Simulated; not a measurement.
## C (R-3m, No. 166, stacked graphite-like layers, 8 atoms in the primitive cell; start mp-569416; another form than the element's usual one): c axis length by level of theory

No measured value is used here. The c axis is that of the hexagonal cell, which holds three primitive cells.

| level (code) | value (Å) |
|---|---|
| LDA | 40.673 |
| PBE | 53.367 |
| PBEsol | … |
| PBE-D3(BJ) | 41.020 |
| PBE-D4 | 40.567 |

### Question
Some entries are withheld; supply them.

### Answer

- PBEsol, value (Å): 44.707

LDA, PBE, PBEsol, PBE-D3(BJ), PBE-D4: the relaxation could not lower the start's symmetry, so the cell can be a saddle point above a distorted one. The program's density-functional and Hartree–Fock values are scalar-relativistic unless marked +SOC, with PAW data made under PBE.

A start named mp-… is a Materials Project structure, which need not be a measured phase.
